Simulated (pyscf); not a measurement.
Insertion: `[NH]=[Si]` [singlet] + `[FH]` -> `[NH]=[SiH][F]`

Gas phase, singlet surface, charge 0. Bonds broken: F4–H5. Bonds formed: Si2–F4, Si2–H5. Single points on ωB97X-D3(BJ)/def2-SVP structures (PySCF, gas phase). MP2 and CC: frozen core, UHF for open shells. ΔMP2 is the change of the MP2 total energy from the triple- to the quadruple-zeta basis.

Transition state (Å):

```xyz
5

N      0.7381     0.9955     0.6471
Si     0.6874     0.1937    -0.6663
H      0.5966     1.4973     1.5040
F     -0.9070    -0.4741    -1.4391
H      0.2431    -0.6426    -1.9561
```

One imaginary mode, 1499i cm⁻¹; descent along it reached the two sides named.

```json
[
 {"bond": "F4–H5", "change": "breaks", "reactant side (Å)": "0.925", "saddle": "1.272", "product side": "2.471"},
 {"bond": "Si2–F4", "change": "forms", "reactant side (Å)": "3.0", "saddle": "1.893", "product side": "1.618"},
 {"bond": "Si2–H5", "change": "forms", "reactant side (Å)": "3.0", "saddle": "1.600", "product side": "1.468"}
]
```

Electronic energies relative to the separated reactants (eV):

| level | barrier | reaction energy | reverse barrier |
|---|---|---|---|
| ωB97X-D3(BJ)/def2-TZVP | 1.55 | -1.70 | 3.24 |
| PBE/def2-TZVP | 1.22 | -1.55 | 2.78 |
| r²SCAN/def2-TZVP | 1.31 | -1.76 | 3.07 |
| B3LYP-D3(BJ)/def2-TZVP | 1.54 | -1.58 | 3.12 |
| PBE0-D3(BJ)/def2-TZVP | 1.47 | -1.62 | 3.09 |
| M06-2X/def2-TZVP | 1.74 | -1.53 | 3.27 |
| ωB97M-D3(BJ)/def2-TZVP | 1.64 | -1.49 | 3.13 |
| HF/def2-TZVP | 2.46 | -1.56 | 4.02 |
| MP2/def2-QZVPP | 1.73 | -1.51 | 3.24 |
| CCSD/def2-TZVPP | 1.99 | -1.42 | 3.41 |
| CCSD(T)/def2-TZVPP | 1.86 | -1.39 | 3.26 |
| CCSD(T)/def2-TZVPP + ΔMP2(QZVPP) | 1.81 | -1.42 | 3.24 |

With CCSD(T)/def2-TZVPP + ΔMP2(QZVPP) energies and thermal terms (ideal gas, 1 atm, RRHO with modes under 100 cm⁻¹ raised to 100, one conformer, R ln 2 for chiral ones without a mode under 150 cm⁻¹), in eV:

```
T (K)   ΔH‡   ΔG‡     ΔH     ΔG
-----  ----  ----  -----  -----
298    1.70  2.04  -1.43  -1.06
600    1.69  2.39  -1.44  -0.68
900    1.70  2.74  -1.42  -0.30
1200   1.71  3.09  -1.40  +0.07
```

The same reactants have a lower exit, to H₂N–Si:–F [singlet] (barrier -0.07 eV at ωB97M-D3(BJ), against +1.64 eV here). HN=SiH–F lies 1.12 eV over its isomer H₂N–Si:–F [singlet] (electronic energy, ωB97M-D3(BJ)). One saddle was located; it need not be the lowest between these sides. The CCSD(T) − MP2 part came from the unnamed code, without density fitting, on the same reference.
